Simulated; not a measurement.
in.yaml

```yaml
crystal:
  periodic: [false, false, false]
  atoms:
    - {symbol: Ge, position_ang: [0.000000, -0.025006, 0.688802]}
    - {symbol: Na, position_ang: [0.000000, 0.017517, -2.202916]}
    - {symbol: H, position_ang: [0.000000, 1.402545, 0.605145]}
basis:
  gaussian: {orbitals: cc-pVDZ}
correlation: {active_space: {ras: {orbitals: [3, 0, 28], electrons: 6, max_holes: 2, max_particles: 2}, fixed_orbitals: true}}
scf: {lower_state_search: off}
```

```sh
$ dft run in.yaml --threads 1 --pin off --events-out ev --progress --plain --max-ram 2393MiB
```

Log:

```
these checks for a lower state are left out or cut short: stability, starts, cluster_reference, orbital_swaps, neighbouring_geometries, increment
540 factors; integrals over basis functions are off by at most 8.2e-4 eV
mean field evaluation 1: about -60890.9592 eV, gradient 5.4e0 eV
mean field evaluation 2: about -60890.9661 eV, gradient 5.4e0 eV
mean field evaluation 4: about -60891.1501 eV, gradient 4.2e-1 eV
mean field evaluation 8: about -60891.1520 eV, gradient 5.3e-4 eV
mean field -60891.15199668 eV, -2237.7085623726 hartree, gradient 3.3e-6 eV, S^2 0.000000; 0 other end points of the search recorded, 0 dependent functions left out
reference -60891.15199668 eV, -2237.7085623726 hartree; 22, 22 occupied and 28, 28 virtual orbitals, 540 factors
state -60893.97279347 eV, -2237.8122247429 hartree
Total energy: -60893.97279347 eV, -2237.8122247429 hartree
Checks for a lower state left out: stability, starts, cluster_reference, orbital_swaps, neighbouring_geometries, increment
```

Ran on 1 thread of Arm Neoverse V1, shared host: 0.9 s wall, 0.22 GiB peak host memory.
